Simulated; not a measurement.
## Cost against result

Saddle point of C₂H₄ClF, closed shell (C₂H₄ClF (FCCCl) → C₂H₃F (C=CF) + HCl; bonds formed: Cl1–H8; bonds broken: Cl1–C2, C5–H8), PBE0-D4/def2-TZVP structure:

```xyz
8
angstrom
Cl -1.4756 -1.5830 0.6281
C -0.2178 0.0892 -0.7168
H 0.0272 -0.7114 -1.3993
H -1.1279 0.6499 -0.8835
C 0.6663 0.4245 0.2963
F 0.4460 1.5548 0.9961
H 1.7068 0.1154 0.2818
H -0.0250 -0.5396 0.7974
```

Barriers are electronic and count from the start structure reached by relaxing down the imaginary mode.

Computed with an electronic-structure code (basis: as named in each row); correlated methods freeze the cores. B3LYP uses VWN-RPA correlation. Extrapolation: Hartree–Fock as exp(−7.88 √X), correlation as X^−2.97.

Times are rough, for one single point on 2 threads of a shared host (Arm Neoverse V2).

The estimate by CCSD(T) at an estimated basis limit (MP2 extrapolated from triple and quadruple zeta, plus CCSD(T) − MP2 in triple zeta) is 2.956 eV.

```tsv
method	basis	time (s)	barrier (eV)	method less estimate
HF	STO-3G	under 1	5.175	2.219
PBE-D4	STO-3G	under 1	3.254	0.298
SPW92	def2-SVP	under 1	2.446	-0.510
B3LYP-D4	6-31G	under 1	2.541	-0.415
PBE-D4	def2-SVP	under 1	2.478	-0.478
PBE0-D4	def2-SVP	1	2.810	-0.146
SPW92	def2-TZVPP	1	2.449	-0.506
PBE-D4	def2-TZVPP	2	2.487	-0.469
BLYP-D4	def2-TZVPP	2	2.429	-0.527
BHLYP-D4	def2-TZVPP	2	3.003	0.047
PBE0-D4	def2-TZVPP	2	2.799	-0.157
B3LYP-D4	def2-TZVPP	2	2.691	-0.265
CCSD(T)	def2-SVP	3	3.195	0.239
CAM-B3LYP-D4	def2-TZVPP	3	2.883	-0.073
wB97M-V	def2-SVP	4	2.954	-0.002
r2SCAN-D4	def2-TZVPP	4	2.638	-0.318
RPA on PBE	def2-TZVPP	4	2.949	-0.007
r2SCAN0-D4	def2-TZVPP	4	2.869	-0.087
B2PLYP	def2-TZVPP	4	2.846	-0.110
PBE-QIDH	def2-TZVPP	4	3.046	0.090
wB97X-V	def2-TZVPP	6	3.021	0.065
wB97M-V	def2-TZVPP	8	2.904	-0.051
B97M-V	def2-TZVPP	8	2.737	-0.219
MP2	def2-QZVPP	15	3.071	0.115
CCSD(T)	def2-TZVPP	65	3.024	0.068
```

All methods are single points on the PBE0-D4 structures.

No T1 diagnostic of these runs exceeds 0.024.
